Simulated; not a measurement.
Gas-phase enthalpy of formation at 298 K, by the atomisation route, of C/C=C\CCC (SMILES; C6H12). Geometries: B3LYP-D3(BJ)/def2-TZVP minima from the program, one conformer each, not searched for the lowest. Correlated levels leave the core frozen unless marked. Open shells are spin-unrestricted. No spin-orbit coupling. No relativistic terms. CBS(X,Y): correlation extrapolated as X^-3; Hartree-Fock from the larger set. Thermal terms are rigid-rotor harmonic-oscillator values from B3LYP-D3(BJ) frequencies at 298.15 K and 1 atm. 1 Eh = 627.5095 kcal/mol.

| species | count | E, CCSD(T)/CBS(cc-pVTZ,cc-pVQZ) (Eh) | E, PBE/def2-TZVPD (Eh) | measured ΔHf at 0 K (kcal/mol) | H(298) - H(0) of the element (kcal/mol) |
|---|---|---|---|---|---|
| C/C=C\CCC | 1 | -235.51231 | -235.59029 | - | - |
| C atom | 6 | -37.78949 | -37.79605 | 169.98 | 0.25 |
| H atom | 12 | -0.49995 | -0.49962 | 51.63 | 1.01 |

Molecule: zero-point energy 103.49, H(298) - H(0) 5.63 kcal/mol. The route leaves out scalar relativity and anharmonic zero-point terms, the atoms' spin-orbit terms, and in the frozen-core level the core correlation. Atomic data: G2/97 table in ASE.

Measured: -12.5 kcal/mol (CRC Handbook, as tabulated in the package chemicals). This is an older compilation, not checked against later work.

Problem. Work out De, D0 and ΔHf at 0 and 298 K at both levels, and their errors against the measured value.

Solution. 
The atoms' values sum to 1639.44 (0 K) and 13.62 (thermal), in kcal/mol.
- CCSD(T)/CBS(cc-pVTZ,cc-pVQZ): De = 1741.95; D0 = 1741.95 - 103.49 = 1638.46; ΔHf(0 K) = 1639.44 - 1638.46 = 0.98; ΔHf(298 K) = 0.98 + 5.63 - 13.62 = -7.01; error +5.5.
- PBE/def2-TZVPD: De = 1768.67; D0 = 1768.67 - 103.49 = 1665.18; ΔHf(0 K) = 1639.44 - 1665.18 = -25.74; ΔHf(298 K) = -25.74 + 5.63 - 13.62 = -33.73; error -21.2.
